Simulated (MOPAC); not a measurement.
**PM7 run of CH5BO (SMILES CBO)**

What is the vertical ionisation energy of CH5BO at PM7? 

The results are computed with MOPAC 23.2.5.

8 further runs of the same task are left out: 1 that didn't finish, 7 set aside as unsound or not needed.

## (1) Starting point

CH5BO: 8 atoms, total charge 0, spin state singlet. SMILES: `CBO`. Geometry: optimised at PM7. This is one conformer, not always the lowest.

Bond lengths: C1–B2 1.586 Å, B2–O3 1.390 Å, C1–H4 1.095 Å, C1–H5 1.094 Å, C1–H6 1.094 Å, B2–H7 1.180 Å, O3–H8 0.956 Å. Angles: C1–B2–O3 116.4°, C1–B2–H7 120.2°, O3–B2–H7 123.4°, B2–C1–H4 110.7°, B2–C1–H5 110.7°, B2–C1–H6 110.8°, B2–O3–H8 119.5°, H4–C1–H5 108.3°, H4–C1–H6 108.3°, H5–C1–H6 107.9°.

## (2) The harmonic vibrations at PM7

The input, run.mop:

```
PM7 FORCE THERMO(298,398,100) AUX(PRECISION=9) THREADS=1
CH5BO
CBO
C     -0.619192 +1     0.725835 +1    -0.329226 +1
B      0.547973 +1    -0.212147 +1     0.192445 +1
O      0.231723 +1    -1.555598 +1     0.360649 +1
H     -1.540270 +1     0.152150 +1    -0.478631 +1
H     -0.346111 +1     1.190881 +1    -1.281461 +1
H     -0.824857 +1     1.525521 +1     0.388842 +1
H      1.615534 +1     0.237179 +1     0.416248 +1
H      0.902049 +1    -2.161760 +1     0.673391 +1
```

Command:

```sh
$ mopac run.mop
```

run.out:

```text
MOPAC v23.2.5
PM7 CALCULATION RESULTS
[...]
           Empirical Formula: C H5 O B  =     8 atoms
      MOLECULAR POINT GROUP   :   Cs
[...]
 DIPOLE           X         Y         Z       TOTAL
 POINT-CHG.     0.743    -1.513     0.001     1.686
 HYBRID         0.155     0.640     0.001     0.658
 SUM            0.898    -0.874     0.002     1.253
          GRADIENT NORM =   0.02109
[...]
          ZERO POINT ENERGY      35.443 KCAL/MOL
[...]
 FREQUENCY           128.34         C 1 -- H 6         +34.4% (406.0%)      0.0%
[...]
 FREQUENCY           332.95         C 1 -- B 2         +25.9% (179.8%)      0.3%
[...]
 FREQUENCY          2660.73         C 1 -- H 6         +49.2% ( 72.3%)     97.5%
[...]
 FREQUENCY          2667.46         C 1 -- H 4         +57.3% ( 77.8%)     99.4%
[...]
 FREQUENCY          2756.40         O 3 -- H 8         +61.5% ( 77.2%)     98.6%
[...]
 FREQUENCY          2759.04         O 3 -- H 8         +41.7% ( 63.1%)     98.5%
[...]
   TEMP. (K)   PARTITION FUNCTION   H.O.F.    ENTHALPY  HEAT CAPACITY ENTROPY
                                   KCAL/MOL   CAL/MOLE    CAL/K/MOL  CAL/K/MOL
 298.00  VIB.     0.3305D+01                  1077.0017     8.7633     5.9897
         ROT.     0.1597D+05                   888.2803     2.9808    22.2143
         INT.     0.5279D+05                  1965.2820    11.7441    28.2040
         TRA.     0.2808D+27                  1480.4672     4.9680    37.2591
         TOT.                      -78.026    3445.7492    16.7121    65.4631
 298.00  VIB.     0.3305D+01                  1077.0017     8.7633     5.9897
         ROT.     0.1597D+05                   888.2803     2.9808    22.2143
[...]
           FORCE CONSTANT IN CARTESIAN COORDINATES (Millidynes/A)
    ATOM   CHEMICAL       X               Y               Z
   NUMBER   SYMBOL  FORCE CONSTANT  FORCE CONSTANT  FORCE CONSTANT
      1       C        5.867854        6.059200        5.731109
      2       B        6.402755        7.215955        1.378355
      3       O        5.262273        4.258158        0.385490
      4       H        1.069295        3.596034        0.573919
      5       H        1.020107        1.316173        2.815388
      6       H        1.020224        1.316157        2.815288
      7       H        1.331006        3.022613        0.184323
      8       H        4.176205        0.555849        0.170374
[...]
 * JOB ENDED NORMALLY *
[...]
```

Wall time 0.08 s (1 thread of Arm Neoverse V1, shared host).

## (3) The doublet cation: the energy at PM7

The input, calc.mop:

```
DOUBLET UHF DISP 1SCF CHARGE=1 PM7 THREADS=1 AUX(PRECISION=6)
CH5BO energy

C     -0.619192 +1     0.725835 +1    -0.329226 +1
B      0.547973 +1    -0.212147 +1     0.192445 +1
O      0.231723 +1    -1.555598 +1     0.360649 +1
H     -1.540270 +1     0.152150 +1    -0.478631 +1
H     -0.346111 +1     1.190881 +1    -1.281461 +1
H     -0.824857 +1     1.525521 +1     0.388842 +1
H      1.615534 +1     0.237179 +1     0.416248 +1
H      0.902049 +1    -2.161760 +1     0.673391 +1
```

Command:

```sh
$ mopac calc.mop
```

calc.out, shortened:

```text
MOPAC v23.2.5
PM7 CALCULATION RESULTS
[...]
           Empirical Formula: C H5 O B  =     8 atoms
      MOLECULAR POINT GROUP   :   Cs
[...]
     SCF FIELD WAS ACHIEVED
[...]
                              SUM =        165.91747 KCAL/MOL = FINAL HEAT OF FORMATION
          TOTAL ENERGY            =       -532.78394 EV
          ELECTRONIC ENERGY       =      -1357.56276 EV
          CORE-CORE REPULSION     =        824.77882 EV
          COSMO AREA              =         87.56 SQUARE ANGSTROMS
          COSMO VOLUME            =         69.06 CUBIC ANGSTROMS
          IONIZATION POTENTIAL    =         17.638221 EV
          ALPHA SOMO LUMO (EV)    =        -17.638 -6.069
          BETA  SOMO LUMO (EV)    =        -18.308-10.358
          NO. OF ALPHA ELECTRONS  =          9
          NO. OF BETA  ELECTRONS  =          8
          MOLECULAR WEIGHT        =         43.8599         POINT GROUP:  Cs
[...]
              NET ATOMIC CHARGES AND DIPOLE CONTRIBUTIONS
  ATOM NO.   TYPE          CHARGE      No. of ELECS.   s-Pop       p-Pop
    1          C          -0.447819        4.4478     1.09022     3.35760
    2          B           0.663057        2.3369     0.84337     1.49357
    3          O          -0.459005        6.4590     1.75228     4.70672
    4          H           0.235633        0.7644     0.76437
    5          H           0.205835        0.7942     0.79417
    6          H           0.205620        0.7944     0.79438
    7          H           0.194951        0.8050     0.80505
    8          H           0.401728        0.5983     0.59827
 DIPOLE           X         Y         Z       TOTAL
 POINT-CHG.     2.701     2.018     0.395     3.394
 HYBRID        -0.152    -0.729     0.096     0.751
 SUM            2.548     1.289     0.491     2.897
[...]
                    (S**2)  =    0.761741
[...]
 * JOB ENDED NORMALLY *
[...]
```

Wall time 0.04 s (1 thread of Arm Neoverse V1, shared host).

## (4) Results

At PM7:

```
                                          quantity           value
                     run 2, PM7: heat of formation  -78.0 kcal/mol
            run 2, PM7: lowest harmonic wavenumber        128 cm⁻¹
           run 2, PM7: highest harmonic wavenumber       2759 cm⁻¹
                     run 2, PM7: zero-point energy    148.3 kJ/mol
                      doublet cation: total energy    -19.57945 Eh
        doublet cation: HOMO energy (over α and β)       -17.64 eV
                 doublet cation: dispersion energy    -0.61 kJ/mol
                 doublet cation: heat of formation  165.9 kcal/mol
                              doublet cation: ⟨S²⟩           0.762
vertical ionisation energy (to the doublet cation)       10.578 eV
```

What this shows: Removing an electron at fixed nuclei costs 10.58 eV (244 kcal/mol). All 18 modes (run 2, PM7) are real, so the shape is a minimum at this level.
